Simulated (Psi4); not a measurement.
# SO3 (sulfur trioxide): AQCC/aug-pcseg-0 (density fitting)

Aim: the energy difference between two shapes of SO3 (sulfur trioxide) at AQCC/aug-pcseg-0 (density fitting), from 2 runs. 

Program for the calculation: Psi4 1.11.

## 1. Starting point

SO3: 4 atoms, total charge 0, spin state singlet. As SMILES, `O=S(=O)=O`. Geometry: relaxed at GFN2-xTB.

Bond lengths: O1–S2 1.418 Å, S2–O3 1.418 Å, S2–O4 1.418 Å. Angles: O1–S2–O3 120.0°, O1–S2–O4 120.0°, O3–S2–O4 120.0°.

## 2. The energy at AQCC/aug-pcseg-0 (density fitting)

job.inp

```
memory 1600 MB

molecule molecule1 {
  0 1
  O     -2.11692790    -1.29211913     1.01327115
  S      0.00009449    -0.00028346    -0.00071810
  O      2.47106257    -0.61890420     0.83208421
  O     -0.35422916     1.91130680    -1.84465616
  units au
}

set basis aug-pcseg-0
set scf_type df
set freeze_core true

energy("aqcc")
```

Command:

```sh
$ psi4 -n 1 job.inp job.out
```

job.out:

```text
[...]
  Running in c1 symmetry.
[...]
  Nuclear repulsion =  184.674443427764714
[...]
  Multiplicity = 1
[...]
  Nalpha       = 20
  Nbeta        = 20
[...]
    Number of basis functions: 56
[...]
   @DF-RHF iter   1:  -620.32352549821110    9.17311e-01   1.33142e-02 DIIS/ADIIS
[...]
   @DF-RHF iter  11:  -620.57869841484057   -3.18323e-12   4.18932e-09 DIIS
[...]
    Orbital Energies [Eh]
    ---------------------
    Doubly Occupied:
       1A    -92.298456     2A    -20.695698     3A    -20.695653
       4A    -20.695566     5A     -9.249215     6A     -7.064430
       7A     -7.064422     8A     -7.057564     9A     -1.675515
      10A     -1.506959    11A     -1.506833    12A     -0.889883
      13A     -0.813880    14A     -0.778187    15A     -0.778135
      16A     -0.617311    17A     -0.617281    18A     -0.582275
      19A     -0.582217    20A     -0.578473
[...]
  @DF-RHF Final Energy:  -620.57869841484057
   => Energetics <=
    Nuclear Repulsion Energy =            184.6744434277647144
    One-Electron Energy =               -1219.0103791807564448
    Two-Electron Energy =                 413.7572373381509578
    Total Energy =                       -620.5786984148406873
[...]
 Multipole Moments:
 ------------------------------------------------------------------------------------
     Multipole            Electronic (a.u.)      Nuclear  (a.u.)        Total (a.u.)
 ------------------------------------------------------------------------------------
 L = 1.  Multiply by 2.5417464519 to convert [e a0] to [Debye]
 Dipole X            :          0.0001670            0.0000007            0.0001677
 Dipole Y            :         -0.0003906           -0.0000020           -0.0003926
 Dipole Z            :         -0.0015685           -0.0000051           -0.0015735
 Magnitude           :                                                    0.0016304
[...]
      * SCS-MP2 total energy:                 -621.067168034071
[...]
      * MP2 total energy:                     -621.091180136435
[...]
```

Run time: 3.6 s. Hardware: 1 thread of AMD EPYC 7B13 (Zen 3), shared host; peak memory 0.25 GiB.

## 3. The distorted shape at the same level

o3s.dat

```
memory 1.6 GB

molecule molecule1 {
  0 1
  O     -1.202735    -0.773978     0.623880
  S     -0.019040    -0.037762    -0.039823
  O      1.267950    -0.330910     0.406011
  O     -0.147316     0.992639    -0.958862
}

set basis aug-pcseg-0
set scf_type df
set freeze_core true

E, wfn = energy("aqcc", return_wfn=True)
```

Command:

```sh
$ psi4 -n 1 o3s.dat o3s.out
```

o3s.out:

```text
[...]
  Running in c1 symmetry.
[...]
  Nuclear repulsion =  182.113587975548398
[...]
  Multiplicity = 1
[...]
  Nalpha       = 20
  Nbeta        = 20
[...]
    Number of basis functions: 56
[...]
   @DF-RHF iter   1:  -620.30372498236829    7.85033e-01   1.34804e-02 DIIS/ADIIS
[...]
   @DF-RHF iter  14:  -620.57547345718899   -9.32232e-12   9.64736e-09 DIIS
[...]
    Orbital Energies [Eh]
    ---------------------
    Doubly Occupied:
       1A    -92.294135     2A    -20.705100     3A    -20.697084
       4A    -20.690316     5A     -9.243439     6A     -7.060101
       7A     -7.056603     8A     -7.051958     9A     -1.676805
      10A     -1.525100    11A     -1.444226    12A     -0.896014
      13A     -0.807155    14A     -0.787456    15A     -0.765527
      16A     -0.618082    17A     -0.603493    18A     -0.586952
      19A     -0.574414    20A     -0.568605
[...]
  @DF-RHF Final Energy:  -620.57547345718899
   => Energetics <=
    Nuclear Repulsion Energy =            182.1135879755483984
    One-Electron Energy =               -1214.0729909356928147
    Two-Electron Energy =                 411.3839295029553682
    Total Energy =                       -620.5754734571889912
[...]
 Multipole Moments:
 ------------------------------------------------------------------------------------
     Multipole            Electronic (a.u.)      Nuclear  (a.u.)        Total (a.u.)
 ------------------------------------------------------------------------------------
 L = 1.  Multiply by 2.5417464519 to convert [e a0] to [Debye]
 Dipole X            :          0.0199347            0.0000839            0.0200186
 Dipole Y            :          0.0195527           -0.0000035            0.0195492
 Dipole Z            :         -0.1914155           -0.0006396           -0.1920552
 Magnitude           :                                                    0.1940827
[...]
      * SCS-MP2 total energy:                 -621.067384973514
[...]
      * MP2 total energy:                     -621.091402109279
[...]
```

Run time: 4.2 s. Hardware: 1 thread of AMD EPYC 7B13 (Zen 3), shared host; peak memory 0.25 GiB.

## 4. Summary of results


```
                                                    quantity          value
                                   first shape: total energy  -621.06178 Eh
            first shape: HOMO energy (Hartree–Fock orbitals)      -15.74 eV
            first shape: LUMO energy (Hartree–Fock orbitals)       -0.81 eV
          first shape: HOMO–LUMO gap (Hartree–Fock orbitals)       14.93 eV
    first shape: correlation energy (8 core orbitals frozen)     -483.1 mEh
                               distorted shape: total energy  -621.06454 Eh
        distorted shape: HOMO energy (Hartree–Fock orbitals)      -15.47 eV
        distorted shape: LUMO energy (Hartree–Fock orbitals)       -1.18 eV
      distorted shape: HOMO–LUMO gap (Hartree–Fock orbitals)       14.29 eV
distorted shape: correlation energy (8 core orbitals frozen)     -489.1 mEh
                      energy change with the atoms displaced      -0.075 eV
```

What this shows: With the atoms displaced the energy falls by 0.08 eV (1.7 kcal/mol). The first shape isn't relaxed at this level, so the change isn't measured from a minimum.
